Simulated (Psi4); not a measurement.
# C2H3O+ (SMILES CC#[O+]): a chain of runs

Wanted: a geometry optimisation (B97-3c/def2-mTZVP), then the harmonic vibrations, then a single-point energy (MP2/def2-TZVPP) of C2H3O+. 

The calculation is run with Psi4 1.11.

## Step 1: Starting point

The species is C2H3O+ (6 atoms), typed as a singlet with charge +1. As SMILES, `CC#[O+]`. The start is not the relaxed shape. The run starts from this shape.

Bond lengths: C1–C2 1.409 Å, C2–O3 1.061 Å, C1–H4 1.074 Å, C1–H5 1.135 Å, C1–H6 1.207 Å. Angles: C1–C2–O3 172.2°, C2–C1–H4 116.5°, C2–C1–H5 112.1°, C2–C1–H6 105.6°, H4–C1–H5 116.1°, H4–C1–H6 106.0°, H5–C1–H6 98.0°.

## Step 2: A geometry optimisation at B97-3c/def2-mTZVP (density fitting) (run 1)

calc.py

```python
import psi4

psi4.set_memory(1600000000)
psi4.set_num_threads(1)
psi4.core.set_output_file('output.dat', False)

molecule = psi4.geometry("""
1 1
C     -0.303327     0.230610    -0.283275
C      0.607746    -0.604861     0.392474
O      1.371236    -1.231531     0.780438
H     -0.062969     0.478749    -1.300176
H     -1.381766    -0.062602    -0.082696
H     -0.296911     1.273721     0.323288
units angstrom
""")

psi4.set_options(dict(geom_maxiter=60))

energy_value = psi4.optimize("b97-3c")
print(f'total energy {energy_value:.8f} hartree = {energy_value * 27.211386:.5f} eV')
molecule.save_xyz_file('final.xyz', False)
```

On the command line:

```sh
$ python calc.py
```

output.dat:

```text
gradient() will perform analytic gradient computation.

   => Loading Basis Set <=

    Name: DEF2-MTZVP
    Role: ORBITAL
    Keyword: BASIS

   => B973C: Empirical Dispersion <=

        s6 =       1.000000
        s8 =       1.500000
        a1 =       0.370000
        a2 =       4.100000
        s9 =       1.000000

[... 463 lines left out ...]
  Energy and wave function converged.
[... 655 lines left out ...]
	  Convergence Criteria     1.00e-06 *    3.00e-04 *             o    1.20e-03 *             o
[... 618 lines left out ...]
    Two-Electron Energy =                 130.4686828875716174
[... 716 lines left out ...]
   @DF-RKS iter   4:  -152.85782505545106   -8.14523e-07   4.63328e-06 DIIS
[... 656 lines left out ...]
	  Convergence Criteria     1.00e-06 *    3.00e-04 *             o    1.20e-03 *             o
[... 14 lines left out ...]
    Final optimized geometry and variables:
    Molecular point group: c1
    Full point group: C1

    Geometry (in Angstrom), charge = 1, multiplicity = 1:

    C           -0.872561713713     0.820120884909    -0.529512549354
    C            0.067022225924    -0.062930346996     0.040585300830
    O            0.814113198412    -0.765237025741     0.494136496581
    H           -0.635191462942     0.957256325809    -1.588624365075
    H           -1.873607603577     0.391620282741    -0.424314447626
    H           -0.820347500094     1.780252292448    -0.007792986783

[set-up sections that repeat, and orbital energies of the middle runs, are left out above]
```

Standard output:

```text
Some dependencies such as QCElemental have not yet finished migration to pydantic v2. If issues are encountered please downgrade pydantic or upgrade QCElemental as appropriate

	The following linear bends have been detected:
 L(1,2,3), missing.
	 l(1,2,3), missing.

AlgError: Exception created. Mesg: New linear angles
AlgError: Linear bends detected.
 L(1,2,3)
 l(1,2,3)
 Caught AlgError exception

 Erasing history.

	Energy ratio indicates iffy step.
	Intrafrag trust radius decreased to  0.125.
	Energy has increased in a minimization.
	Energy ratio indicates iffy step.
	Intrafrag trust radius decreased to 0.0938.
	Energy has increased in a minimization.
	Energy ratio indicates iffy step.
	Intrafrag trust radius decreased to 0.0703.
	Previous geometry is closer to target in internal coordinates, so using that one.

	Best geometry has RMS(Delta(q)) = 6.86e-05

	Previous geometry is closer to target in internal coordinates, so using that one.

	Best geometry has RMS(Delta(q)) = 6.51e-07

Optimizer: Optimization complete!
total energy -152.85782900 hartree = -4159.47339 eV
```

Wall time 32 s (1 thread of Intel Xeon 6975P-C (Granite Rapids), shared host); peak memory 0.51 GiB.

The path in brief:

```
step  energy from the first frame kept (eV)  largest force (eV/Å)
   0                                 0.0000                9.8339
   1                                -0.5280                2.2135
   2                                -0.5320                1.2294
   3                                -0.5810                0.5816
   4                                -0.5495                0.7391
   5                                -0.5881                0.3162
   6                                -0.5939                0.3751
   7                                -0.5926                0.3085
   8                                -0.5945                0.2775
   9                                -0.5967                0.0727
  10                                -0.5967                0.0162
  11                                -0.5968                0.0046
```

After the run. Bond lengths: C1–C2 1.410 Å, C2–O3 1.121 Å, C1–H4 1.094 Å, C1–H5 1.094 Å, C1–H6 1.094 Å. Angles: C1–C2–O3 180.0°, C2–C1–H4 109.0°, C2–C1–H5 109.0°, C2–C1–H6 109.0°, H4–C1–H5 109.9°, H4–C1–H6 110.0°, H5–C1–H6 110.0°.

## Step 3: Vibrational wavenumbers at B97-3c/def2-mTZVP (density fitting) (run 2)

c2h3o.in

```
memory 1600 MB

molecule {
  1 1
  C     -0.318600     0.297411    -0.233696
  C      0.620984    -0.585641     0.336402
  O      1.368075    -1.287947     0.789953
  H     -0.081229     0.434546    -1.292808
  H     -1.319646    -0.131090    -0.128498
  H     -0.266385     1.257542     0.288024
  symmetry c1
}

set globals {
  reference                  rks
  t                          400.0
  rotational_symmetry_number 3
}

frequencies("b97-3c")
print_variables()
```

On the command line:

```sh
$ psi4 -i c2h3o.in -o c2h3o.out -n 1
```

c2h3o.out:

```text
Psi4 1.11 release

         ----------------------------------------------------------
                                   FINDIF
         ----------------------------------------------------------

[... 817 lines left out ...]
    Weights Tolerance      =       1.00E-15
[... 1180 lines left out ...]
   @DF-RKS iter SAD:  -152.71597904574134   -1.52716e+02   0.00000e+00
[... 1144 lines left out ...]
   @DF-RKS iter   3:  -152.81361428741280   -2.99211e-01   4.71964e-03 ADIIS/DIIS
[... 1154 lines left out ...]
   @DF-RKS iter   6:  -152.85781498441651   -2.19917e-04   6.62008e-05 DIIS
[... 1300 lines left out ...]
  "SCF DIPOLE"                         =>      -0.878454866747 ... -0.533360110088 1 by 3
[... 3 lines left out ...]
    Psi4 run time: 0:01:32.23

[set-up sections that repeat, and orbital energies of the middle runs, are left out above]
```

Standard output:

```text
Warning: used thermodynamics relations inappropriate for low-frequency modes: ['414.3302' '428.8151']
```

Run time: 93 s. Hardware: 1 thread of Intel Xeon 6975P-C (Granite Rapids), shared host; peak memory 0.49 GiB.

## Step 4: The energy at MP2/def2-TZVPP (density fitting, density fitting for correlation) (run 3)

job.in

```
memory 1.6 GB

molecule molecule1 {
  1 1
  C     -0.318600     0.297411    -0.233696
  C      0.620984    -0.585641     0.336402
  O      1.368075    -1.287947     0.789953
  H     -0.081229     0.434546    -1.292808
  H     -1.319646    -0.131090    -0.128498
  H     -0.266385     1.257542     0.288024
  symmetry c1
}

set globals {
  num_frozen_docc 3
}

result, w = energy('mp2/def2-TZVPP', return_wfn=True)
print_variables()
```

On the command line:

```sh
$ psi4 -n 1 job.in job.out
```

job.out:

```text
Psi4 1.11 release

    SCF Algorithm Type (re)set to DF.

   => Loading Basis Set <=

    Name: DEF2-TZVPP
    Role: ORBITAL
    Keyword: BASIS

         ---------------------------------------------------------
                                   SCF
                              RHF Reference
                        1 Threads,   1525 MiB Core
         ---------------------------------------------------------

  ==> Geometry <==

    Molecular point group: c1
    Full point group: C1

[... 97 lines left out ...]
   @DF-RHF iter SAD:  -151.67653397826223   -1.51677e+02   0.00000e+00
[... 8 lines left out ...]
   @DF-RHF iter   9:  -152.12181439888829   -1.97085e-09   6.35011e-08 DIIS
[... 38 lines left out ...]
    Total Energy =                       -152.1218143989558200
[... 65 lines left out ...]
	 Total Energy              =    -152.6536292793993255 [Eh]
[... 39 lines left out ...]
  "SCS-MP2 TOTAL ENERGY"                 =>    -152.647827964694
[... 2 lines left out ...]
  Array Variable Map:
  ----------------------------------------------------------------------------
  "CURRENT DIPOLE"                       =>      -0.946787235680 ... -0.574848679769 1 by 3
  "SCF DIPOLE"                           =>      -0.946787235680 ... -0.574848679769 1 by 3
  "SCF TOTAL ENERGIES"                   =>    -151.676533978262 ... -152.121814398956 1 by 12

    Psi4 run time: 0:00:01.07
```

Run time: 1.9 s. Hardware: 1 thread of Intel Xeon 6975P-C (Granite Rapids), shared host; peak memory 0.24 GiB.

## Step 5: Results

| quantity | value |
| --- | --- |
| run 1, B97-3c/def2-mTZVP: total energy at the end | -152.85783 Eh |
| run 1, B97-3c/def2-mTZVP: HOMO energy | -17.68 eV |
| run 1, B97-3c/def2-mTZVP: LUMO energy | -9.48 eV |
| run 1, B97-3c/def2-mTZVP: HOMO–LUMO gap | 8.20 eV |
| run 2, B97-3c/def2-mTZVP: lowest harmonic wavenumber | 414 cm⁻¹ |
| run 2, B97-3c/def2-mTZVP: highest harmonic wavenumber | 3059 cm⁻¹ |
| run 2, B97-3c/def2-mTZVP: zero-point energy | 116.1 kJ/mol |
| run 2, B97-3c/def2-mTZVP: ideal-gas entropy at 400 K (symmetry number 3 as used) | 61.8 cal/(mol K) |
| run 3, MP2/def2-TZVPP: total energy | -152.65363 Eh |
| run 3, MP2/def2-TZVPP: HOMO energy (Hartree–Fock orbitals) | -22.97 eV |
| run 3, MP2/def2-TZVPP: LUMO energy (Hartree–Fock orbitals) | -3.81 eV |
| run 3, MP2/def2-TZVPP: HOMO–LUMO gap (Hartree–Fock orbitals) | 19.15 eV |
| run 3, MP2/def2-TZVPP: correlation energy (3 core orbitals frozen) | -531.8 mEh |

**Reading.** The optimisation (run 1, B97-3c/def2-mTZVP) took 12 steps and changed the energy by -0.597 eV. All 12 modes are real, so the shape is a minimum at this level.
